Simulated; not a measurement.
# CH2FNS: geometry optimisation

Computed with an electronic-structure code. Level: RKS BHLYP-D4/def2-SVPD.

## Step 1: Starting geometry

SMILES `N=C(F)S`, 6 atoms, charge 0, spin multiplicity 1.

Atoms are counted from 1 here; the program's logs count them from 0.

Bond lengths: N1–C2 1.258 Å, N1–H5 1.024 Å, C2–F3 1.353 Å, C2–S4 1.788 Å, S4–H6 1.362 Å. Angles: C2–N1–H5 114.6°, N1–C2–F3 119.1°, N1–C2–S4 134.3°, F3–C2–S4 106.6°, C2–S4–H6 95.0°.

Geometry (Å):

```
N     0.96225   -0.13321   -0.84170
C     0.29850   -0.46254    0.17495
F     0.69698   -1.53156    0.90188
S    -1.16717    0.18060    0.97288
H     0.60045    0.68430   -1.34042
H    -1.34890    1.19831    0.08631
```

## Step 2: Relaxation

File input.yaml:

```yaml
crystal:
  periodic: [false, false, false]
  atoms:
    - { symbol: "N", position_ang: [0.962249, -0.133214, -0.841701] }
    - { symbol: C, position_ang: [0.298495, -0.462543, 0.174948] }
    - { symbol: F, position_ang: [0.696982, -1.531556, 0.901884] }
    - { symbol: S, position_ang: [-1.167171, 0.1806, 0.972879] }
    - { symbol: H, position_ang: [0.600445, 0.684298, -1.340421] }
    - { symbol: H, position_ang: [-1.3489, 1.198314, 0.086311] }
basis:
  gaussian: { orbitals: def2-SVPD }
hamiltonian:
  xc: { name: BHLYP }
  dispersion: d4
output:
  forces: true
relax:
  f_tol: 0.003
  max_steps: 120
```

Run with:

```bash
dft run input.yaml --threads 1 --pin off --max-ram 2560MiB --backend cpu --events-out ev --progress --plain --runs-dir out
```

Q: Estimate wall time and peak memory on 1 thread of Arm Neoverse V2, shared host.

About 29 s, with a peak of 0.21 GiB.
